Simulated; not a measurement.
**Nudged elastic band run: ClH5OSi**

input.yaml

```yaml
crystal:
  periodic: [false, false, false]
  atoms:
    - { symbol: Si, position_ang: [-0.192808, 0.218579, -0.070221] }
    - { symbol: O, position_ang: [0.010352, -0.070267, 1.600207] }
    - { symbol: H, position_ang: [-0.815211, -0.156738, 2.111162] }
    - { symbol: H, position_ang: [1.193173, 0.377771, -0.605532] }
    - { symbol: H, position_ang: [-0.986302, 1.47992, -0.273911] }
    - { symbol: H, position_ang: [-0.9086, -0.918723, -0.744055] }
    - { symbol: Cl, position_ang: [1.703637, -2.647796, 1.719889] }
    - { symbol: H, position_ang: [1.029859, -1.513346, 1.837261] }
basis:
  gaussian: { orbitals: def2-SVP }
hamiltonian:
  xc: pbe
neb:
  order_check: false
  images: 5
  f_tol: 0.05
  max_iterations: 60
  final_atoms:
    - { symbol: Si, position_ang: [0.415903, -0.14684413, -0.38284383] }
    - { symbol: O, position_ang: [-0.61807731, -0.28186274, 2.44252268] }
    - { symbol: H, position_ang: [-1.20685874, -1.05403315, 2.34346279] }
    - { symbol: H, position_ang: [0.95581678, -0.07880308, -1.78385639] }
    - { symbol: H, position_ang: [0.42390244, 1.21871201, 0.22083931] }
    - { symbol: H, position_ang: [-0.94460077, -0.77099999, -0.42708169] }
    - { symbol: Cl, position_ang: [1.74690748, -1.40999099, 0.65213312] }
    - { symbol: H, position_ang: [0.26110713, -0.70677793, 2.50962402] }
  initial_path:
    images:
      - { positions_ang: [[-0.192808, 0.218579, -0.070221], [0.010352, -0.070267, 1.600207], [-0.815211, -0.156738, 2.111162], [1.193173, 0.377771, -0.605532], [-0.986302, 1.47992, -0.273911], [-0.9086, -0.918723, -0.744055], [1.703637, -2.647796, 1.719889], [1.029859, -1.513346, 1.837261]] }
      - { positions_ang: [[-0.13164563, 0.15267447, -0.04203306], [0.01052243, -0.06113673, 1.74788515], [-0.84132431, -0.21796051, 2.20083281], [1.24963282, 0.26676187, -0.56536093], [-0.89383205, 1.39415326, -0.32507607], [-0.83730863, -0.99880155, -0.66349293], [1.56174539, -2.40525494, 1.38231637], [0.91630998, -1.36103588, 1.83972866]] }
      - { positions_ang: [[-0.07048327, 0.08676994, -0.01384512], [0.01069286, -0.05200645, 1.8955633], [-0.86743762, -0.27918301, 2.29050362], [1.30609263, 0.15575273, -0.52518987], [-0.8013621, 1.30838652, -0.37624114], [-0.76601725, -1.0788801, -0.58293087], [1.41985378, -2.16271387, 1.04474375], [0.80276096, -1.20872575, 1.84219632]] }
      - { positions_ang: [[-0.0093209, 0.02086541, 0.01434282], [0.01086329, -0.04287618, 2.04324144], [-0.89355092, -0.34040552, 2.38017443], [1.36255245, 0.0447436, -0.4850188], [-0.70889215, 1.22261977, -0.4274062], [-0.69472588, -1.15895864, -0.5023688], [1.27796218, -1.92017281, 0.70717112], [0.68921193, -1.05641563, 1.84466399]] }
      - { positions_ang: [[0.1324204, -0.03503777, -0.11805273], [-0.19878358, -0.12253836, 2.17633519], [-0.99798686, -0.5782814, 2.36793722], [1.22697389, 0.00356137, -0.91796467], [-0.33129395, 1.22131719, -0.21132437], [-0.77801751, -1.02963909, -0.4772731], [1.43427728, -1.7501122, 0.68882512], [0.54651033, -0.93986973, 2.06631733]] }
      - { positions_ang: [[0.2741617, -0.09094095, -0.25044828], [-0.40843045, -0.20220055, 2.30942893], [-1.1024228, -0.81615728, 2.3557], [1.09139533, -0.03762086, -1.35091053], [0.04630424, 1.2200146, 0.00475747], [-0.86130914, -0.90031954, -0.45217739], [1.59059238, -1.5800516, 0.67047912], [0.40380873, -0.82332383, 2.28797067]] }
      - { positions_ang: [[0.415903, -0.14684413, -0.38284383], [-0.61807731, -0.28186274, 2.44252268], [-1.20685874, -1.05403315, 2.34346279], [0.95581678, -0.07880308, -1.78385639], [0.42390244, 1.21871201, 0.22083931], [-0.94460077, -0.77099999, -0.42708169], [1.74690748, -1.40999099, 0.65213312], [0.26110713, -0.70677793, 2.50962402]] }
```

Launched with:

```bash
$ dft run input.yaml --threads 1 --pin off --max-ram 2048MiB --backend cpu --events-out ev --progress --plain --runs-dir out
```

Output, in part (warnings, iteration lines, the closing report on the highest movable image, with atoms numbered from 0):

```
NEB end point (image 0): max|allowed force component| = 1.758e-2 eV/Å (the criterion of neb.relax_end_points is 1.000e-2)
NEB end point (image 6): max|allowed force component| = 2.141e-2 eV/Å (the criterion of neb.relax_end_points is 1.000e-2)
NEB iter   1: max|band force component| = 3.766e0 eV/Å  barrier→ = 1.9867 eV  barrier← = 2.0235 eV  Δτ_max = 0.2000 Å  (168 SCF iters)
NEB iter   2: max|band force component| = 1.533e0 eV/Å  barrier→ = 1.0604 eV  barrier← = 1.0973 eV  Δτ_max = 0.1921 Å  (132 SCF iters)
NEB iter   3: max|band force component| = 8.214e-1 eV/Å  barrier→ = 0.9220 eV  barrier← = 0.9589 eV  Δτ_max = 0.1936 Å  (137 SCF iters)
NEB iter   4: max|band force component| = 5.177e-1 eV/Å  barrier→ = 0.8711 eV  barrier← = 0.9079 eV  Δτ_max = 0.0920 Å  (131 SCF iters)
NEB iter   5: max|band force component| = 3.051e-1 eV/Å  barrier→ = 0.8221 eV  barrier← = 0.8590 eV  CI = image 3  Δτ_max = 0.1236 Å  (131 SCF iters)
NEB iter   6: max|band force component| = 5.451e-1 eV/Å  barrier→ = 0.8263 eV  barrier← = 0.8632 eV  CI = image 3  Δτ_max = 0.0601 Å  (132 SCF iters)
NEB iter   7: max|band force component| = 4.466e-1 eV/Å  barrier→ = 0.8031 eV  barrier← = 0.8400 eV  CI = image 3  Δτ_max = 0.0621 Å  (133 SCF iters)
NEB iter   8: max|band force component| = 3.333e-1 eV/Å  barrier→ = 0.7877 eV  barrier← = 0.8246 eV  CI = image 3  Δτ_max = 0.1237 Å  (131 SCF iters)
NEB iter   9: max|band force component| = 2.096e-1 eV/Å  barrier→ = 0.7585 eV  barrier← = 0.7954 eV  CI = image 3  Δτ_max = 0.1229 Å  (131 SCF iters)
NEB iter  10: max|band force component| = 5.962e-1 eV/Å  barrier→ = 0.7465 eV  barrier← = 0.7834 eV  CI = image 3  Δτ_max = 0.0619 Å  (131 SCF iters)
NEB iter  11: max|band force component| = 1.828e-1 eV/Å  barrier→ = 0.7392 eV  barrier← = 0.7760 eV  CI = image 3  Δτ_max = 0.0658 Å  (130 SCF iters)
NEB iter  12: max|band force component| = 1.542e-1 eV/Å  barrier→ = 0.7339 eV  barrier← = 0.7708 eV  CI = image 3  Δτ_max = 0.1228 Å  (131 SCF iters)
NEB iter  13: max|band force component| = 8.126e-1 eV/Å  barrier→ = 0.7329 eV  barrier← = 0.7698 eV  CI = image 3  Δτ_max = 0.0616 Å  (133 SCF iters)
NEB iter  14: max|band force component| = 2.362e-1 eV/Å  barrier→ = 0.7315 eV  barrier← = 0.7684 eV  CI = image 3  Δτ_max = 0.1017 Å  (128 SCF iters)
NEB iter  15: max|band force component| = 2.243e-1 eV/Å  barrier→ = 0.7309 eV  barrier← = 0.7678 eV  CI = image 3  Δτ_max = 0.1203 Å  (125 SCF iters)
NEB iter  16: max|band force component| = 1.929e-1 eV/Å  barrier→ = 0.7304 eV  barrier← = 0.7673 eV  CI = image 3  Δτ_max = 0.1172 Å  (134 SCF iters)
NEB iter  17: max|band force component| = 1.946e-1 eV/Å  barrier→ = 0.7299 eV  barrier← = 0.7667 eV  CI = image 3  Δτ_max = 0.1243 Å  (133 SCF iters)
NEB iter  18: max|band force component| = 3.134e-1 eV/Å  barrier→ = 0.7296 eV  barrier← = 0.7665 eV  CI = image 3  Δτ_max = 0.0635 Å  (133 SCF iters)
NEB iter  19: max|band force component| = 2.078e-1 eV/Å  barrier→ = 0.7296 eV  barrier← = 0.7665 eV  CI = image 3  Δτ_max = 0.0618 Å  (128 SCF iters)
NEB iter  20: max|band force component| = 1.924e-1 eV/Å  barrier→ = 0.7293 eV  barrier← = 0.7662 eV  CI = image 3  Δτ_max = 0.0613 Å  (135 SCF iters)
NEB iter  21: max|band force component| = 1.106e-1 eV/Å  barrier→ = 0.7293 eV  barrier← = 0.7662 eV  CI = image 3  Δτ_max = 0.0613 Å  (114 SCF iters)
NEB iter  22: max|band force component| = 8.502e-2 eV/Å  barrier→ = 0.7293 eV  barrier← = 0.7662 eV  CI = image 3  Δτ_max = 0.0613 Å  (111 SCF iters)
NEB iter  23: max|band force component| = 6.531e-2 eV/Å  barrier→ = 0.7293 eV  barrier← = 0.7662 eV  CI = image 3  Δτ_max = 0.0613 Å  (107 SCF iters)
NEB iter  24: max|band force component| = 7.576e-2 eV/Å  barrier→ = 0.7293 eV  barrier← = 0.7662 eV  CI = image 3  Δτ_max = 0.0613 Å  (104 SCF iters)
NEB iter  25: max|band force component| = 8.055e-2 eV/Å  barrier→ = 0.7293 eV  barrier← = 0.7662 eV  CI = image 3  Δτ_max = 0.1233 Å  (105 SCF iters)
NEB iter  26: max|band force component| = 8.092e-2 eV/Å  barrier→ = 0.7293 eV  barrier← = 0.7662 eV  CI = image 3  Δτ_max = 0.1245 Å  (103 SCF iters)
NEB iter  27: max|band force component| = 1.519e-1 eV/Å  barrier→ = 0.7293 eV  barrier← = 0.7662 eV  CI = image 3  Δτ_max = 0.0617 Å  (105 SCF iters)
NEB iter  28: max|band force component| = 1.254e-1 eV/Å  barrier→ = 0.7293 eV  barrier← = 0.7662 eV  CI = image 3  Δτ_max = 0.0616 Å  (104 SCF iters)
NEB iter  29: max|band force component| = 1.646e-1 eV/Å  barrier→ = 0.7293 eV  barrier← = 0.7662 eV  CI = image 3  Δτ_max = 0.0308 Å  (104 SCF iters)
NEB iter  30: max|band force component| = 7.011e-2 eV/Å  barrier→ = 0.7293 eV  barrier← = 0.7662 eV  CI = image 3  Δτ_max = 0.0619 Å  (105 SCF iters)
NEB iter  31: max|band force component| = 4.762e-2 eV/Å  barrier→ = 0.7293 eV  barrier← = 0.7662 eV  CI = image 3  Δτ_max = 0.0000 Å  (229 SCF iters)
Total energy: -22509.15160720 eV, -827.1960643136 hartree
Atom 0 at     0.097014    -0.217007    -0.043459 Å, force     0.000256    -0.000034     0.000264 eV/Å
Atom 1 at     0.094515    -0.061736     1.893394 Å, force     0.000514     0.000734    -0.001125 eV/Å
Atom 2 at    -0.782561     0.056461     2.314872 Å, force    -0.000015    -0.000841     0.000359 eV/Å
Atom 3 at     1.336467     0.341447    -0.662952 Å, force    -0.000011     0.000100    -0.000217 eV/Å
Atom 4 at    -0.856533     0.976534    -0.005712 Å, force     0.000034     0.000057    -0.000116 eV/Å
Atom 5 at    -0.716995    -1.203930    -0.827509 Å, force    -0.000216     0.000155     0.000140 eV/Å
Atom 6 at     1.333309    -2.136499     0.828173 Å, force     0.000172    -0.000063     0.000015 eV/Å
Atom 7 at     0.528883    -0.985870     2.077993 Å, force    -0.000735    -0.000108     0.000681 eV/Å
Dipole moment:    -0.517832     0.368171     0.452761 e Å
```

It converged. The profile has 2 maxima (images 3, 5) with wells between them (image 4): this band takes more than one step, which may be the mechanism or a detour left from its start path. A vibrational analysis at the climbing image gives one clearly imaginary mode, 180i cm⁻¹: a first-order saddle point. The orbitals stay closed-shell, which can raise the energy where a bond breaks towards radicals; this wasn't checked here.

Final band (atoms are numbered from 1 in the order of the input):

```
image  path coordinate (Å)  energy (eV)  Si1–O2 (Å)  Cl7–H8 (Å)  Si1–Cl7 (Å)
    0                 0.00         0.00        1.71        1.32         3.88
    1                 0.62         0.03        1.71        1.33         3.43
    2                 1.25         0.40        1.77        1.44         2.85
    3                 1.87         0.73        1.94        1.88         2.44
    4                 3.91        -0.02        3.10        2.48         2.10
    5                 5.97         0.07        3.61        2.53         2.10
    6                 8.02        -0.04        3.01        2.48         2.11
```

The run took 4.6 min on 1 thread of Arm Neoverse V1 (shared host), peak memory 0.14 GiB.
